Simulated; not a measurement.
CCl3, charge +1, singlet, at a GFN2-xTB geometry of the parent state (a state made from the parent by changing its charge); BLYP/def2-SVP.

Input for the program:
Input:
```yaml
crystal:
  periodic: [false, false, false]
  atoms:
    - {symbol: C, position_ang: [-0.00495017, -0.00528924, 0.30398563]}
    - {symbol: Cl, position_ang: [-0.00002372, 1.67596123, -0.00662262]}
    - {symbol: Cl, position_ang: [1.45179868, -0.83693332, -0.02670425]}
    - {symbol: Cl, position_ang: [-1.45002785, -0.83716112, -0.07396218]}
basis:
  gaussian:
    orbitals: def2-SVP
hamiltonian:
  xc: blyp
total_charge: 1
```

The log (banner, timings and long lists left out):

```
Functional definition: BLYP
743 factors; their error is unknown
mean field evaluation 1: about -38578.9568 eV, gradient 3.4e1 eV
mean field evaluation 2: about -38568.3217 eV, gradient 7.0e1 eV
mean field evaluation 4: about -38581.6823 eV, gradient 1.7e0 eV
mean field evaluation 8: about -38581.6877 eV, gradient 4.9e-2 eV
mean field evaluation 16: about -38581.6426 eV, gradient 3.2e-5 eV
mean field -38581.64255982 eV, -1417.8492124970 hartree, gradient 3.2e-5 eV, S^2 0.000000; 0 other end points of the search recorded, 0 dependent functions left out
reference -38581.64282805 eV, -1417.8492223541 hartree; 28, 28 occupied and 40, 40 virtual orbitals, 743 factors
Total energy: -38581.64282805 eV, -1417.8492223541 hartree
```
